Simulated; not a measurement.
Saddle point of CH$_{4}$FNOS, closed shell (CH₃NOS ([NH2][C]([O])[SH]) + HF → CH₃NOS ([NH][C]([OH])[SH]) + HF; bonds formed: H1–F7, O5–H6; bonds broken: H1–N2, H6–F7), PBE0-D4/def2-TZVP structure:

H1  (-1.183, 0.420, 0.975)
N2  (-0.142, 0.914, 0.549)
C3  (0.395, 0.039, -0.236)
S4  (1.905, 0.329, -1.066)
O5  (-0.183, -1.100, -0.433)
H6  (-1.060, -1.063, 0.153)
F7  (-1.967, -0.468, 1.037)
H8  (0.320, 1.797, 0.693)
H9  (1.914, -0.868, -1.672)
(Å)

Energies are electronic, without zero-point energy. Barriers and step energies count from the start structure reached by relaxing down the imaginary mode; all methods use the PBE0-D4 structures, on which another method's saddle can fall below an end. Program: an electronic-structure code. Basis: def2-TZVPP, with def2-QZVPP for the basis limit. Cores are frozen in the correlated methods. B3LYP uses VWN-RPA correlation. Extrapolation: Hartree–Fock as exp(−7.88 √X), correlation as X^−2.97.

| method | barrier (eV) | step energy (eV) |
| --- | --- | --- |
| SPW92 | ? | 0.412 |
| PBE-D4 | 0.547 | 0.519 |
| BLYP-D4 | 0.642 | 0.555 |
| r2SCAN-D4 | 0.605 | 0.549 |
| B97M-V | 0.765 | 0.581 |
| PBE0-D4 | ? | 0.545 |
| B3LYP-D4 | 0.702 | 0.571 |
| r2SCAN0-D4 | 0.676 | 0.561 |
| BHLYP-D4 | ? | 0.603 |
| CAM-B3LYP-D4 | 0.672 | 0.559 |
| wB97X-V | 0.707 | 0.567 |
| wB97M-V | 0.708 | 0.545 |
| B2PLYP | 0.725 | 0.574 |
| PBE-QIDH | 0.704 | 0.558 |
| RPA on PBE | 0.704 | 0.520 |
| HF | 1.126 | 0.714 |
| MP2 | 0.709 | 0.542 |
| CCSD | 0.791 | 0.549 |
| CCSD(T) | 0.727 | 0.526 |

Question: Fill in the withheld barriers. (Judge from chemistry; the value comes from the calculation.)

Answer: Computed: PBE0-D4 0.643; BHLYP-D4 0.814; SPW92 0.276 eV. Each is the energy of the saddle less that of the start structure, by the same method.

For comparison, the barrier by CCSD(T) at an estimated basis limit (MP2 extrapolated from triple and quadruple zeta, plus CCSD(T) − MP2 in triple zeta) is 0.728 eV.

T1 diagnostic: at most 0.015.

Labels in which every atom is bracketed show which atoms are joined, not bond orders.

For scale, one of the runs: CCSD(T)/def2-TZVPP, 222 basis functions, launched by `dft run in.yaml --threads 4 --pin off --events-out ev --progress --plain --max-ram 9574MiB`. Time: 2.1 min of wall clock on 4 CPU threads of an Arm Neoverse V1; the host was shared. Peak host memory: 3.7 GiB.
